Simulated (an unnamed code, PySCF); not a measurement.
System: C5H11O, net charge 0, doublet state. It need not be the lowest isomer of its formula. SMILES: CC[CH][C@H](C)O
Coordinates optimised at B3LYP-D3(BJ)/def2-TZVP (unnamed code):
```
C
H 1 1.0830
C 1 1.4845 2 117.42
H 3 1.1038 1 108.68 2 -135.40
O 3 1.4292 4 109.43 1 -117.34
H 5 0.9630 3 108.43 4 -67.10
C 1 1.4865 2 120.09 3 174.58
H 7 1.0944 1 109.94 2 175.00
H 7 1.0978 8 106.00 1 118.57
C 3 1.5355 4 107.50 5 -120.38
H 10 1.0907 3 109.99 4 178.58
H 10 1.0913 11 108.77 3 -121.61
H 10 1.0943 11 108.88 12 -117.07
C 7 1.5386 8 109.27 9 116.19
H 14 1.0912 7 111.03 8 61.88
H 14 1.0915 15 107.68 7 -121.35
H 14 1.0922 15 108.28 16 -116.61
```
Charge 0, spin multiplicity 2.


Property: enthalpy of formation at 298 K (from the atomisation energy, B3LYP-D3(BJ)/def2-TZVP harmonic zero-point and thermal terms from PySCF, and the atoms' enthalpies of formation in the G2/97 table; no spin-orbit terms, and no core term in the frozen-core levels), in eV. Correlated levels leave the core frozen unless marked. UHF or UKS for open shells. No spin-orbit coupling. Non-relativistic. The coupled-cluster limit lacks core correlation, which all-electron functionals hold. CBS(X,Y): correlation extrapolated as X^-3; Hartree-Fock from the larger set. [CCSD(T)-MP2]/basis is that difference in the basis named.

```csv
level,program,enthalpy of formation at 298 K (eV)
SVWN5/def2-TZVPD,unnamed code,-10.82
```

Predict the RI-MP2/CBS(cc-pVTZ,cc-pVQZ)+[CCSD(T)-MP2]/cc-pVTZ result (unnamed code).

-1.10 eV, so SVWN5/def2-TZVPD differs from it by -9.72 eV.
